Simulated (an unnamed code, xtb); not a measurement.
## Two structures of C2FOS−

We compare a, a triplet given by its coordinates, with b, `O=C=C(F)[S-]`, a singlet. Both are isolated ions in the gas phase, relaxed with BLYP-D3(BJ)/def2-SVPD.

a (Å):

```xyz
5

C     0.3082    0.2267   -0.4183
C     0.1346   -0.4144    0.8145
F    -0.9727    0.5260   -1.1144
O     1.3149    0.5861   -1.0289
S    -1.0573   -0.9794    1.8088
```

Close contacts (Å): C1–C2 1.40, C1–F3 1.49, C1–O4 1.23, C2–S5 1.65.

b (Å):

```xyz
5

C     0.4760   -0.9663    0.5749
C     0.1757   -1.3266    1.8179
F     0.6039   -0.3944    2.8433
O     0.7239   -0.6874   -0.5756
S    -0.6616   -2.7869    2.2377
```

Problem. Estimate E(b) − E(a) at the level CCSD(T)/def2-SVPD + ΔMP2/def2-TZVPPD.

Solution. Calculated at CCSD(T)/def2-SVPD + ΔMP2/def2-TZVPPD: E(b) − E(a) = −0.254 eV, so structure b lies lower.

The same difference at several levels:

| level | geometry | E(b) − E(a) (eV) | departure from the last row (eV) | job, with rough time for the two |
| --- | --- | --- | --- | --- |
| BLYP-D3(BJ)/def2-SVPD | BLYP-D3(BJ)/def2-SVPD | −0.163 | +0.091 | optimisation, 50 s |
| HF/def2-SVPD | BLYP-D3(BJ)/def2-SVPD | +0.475 | +0.729 | part of the CCSD(T) run |
| MP2/def2-SVPD | BLYP-D3(BJ)/def2-SVPD | −0.386 | −0.132 | part of the CCSD(T) run |
| CCSD(T)/def2-SVPD | BLYP-D3(BJ)/def2-SVPD | −0.213 | +0.041 | single point |
| CCSD(T)/def2-SVPD + ΔMP2/def2-TZVPPD | BLYP-D3(BJ)/def2-SVPD | −0.254 |  | single point, 62 s |

HF/def2-SVPD puts the two in the other order. The largest departure from CCSD(T)/def2-SVPD + ΔMP2/def2-TZVPPD is that of HF/def2-SVPD, 0.729 eV. At CCSD(T)/def2-SVPD + ΔMP2/def2-TZVPPD a singlet with the links of a lies below this triplet. Levels run at GFN2-xTB geometries aren't shown. The last row adds to CCSD(T) the change of the MP2 difference between the two basis sets, here −0.041 eV.

With harmonic frequencies from BLYP-D3(BJ)/def2-SVPD (ideal gas, rigid rotor, one conformer each, 298.15 K, 1 atm): the zero-point term adds −0.001 eV; ΔH is −0.248 and ΔG −0.234 eV.

The T1 diagnostic of structure b is large, so the coupled-cluster value is less sure. Open shells are spin-unrestricted. The correlated steps freeze 9 core orbitals. ΔG holds the spin degeneracy. Codes used: unnamed code; the last row on 2 threads of Intel(R) Xeon(R) Processor @ 2.70GHz on a shared host.
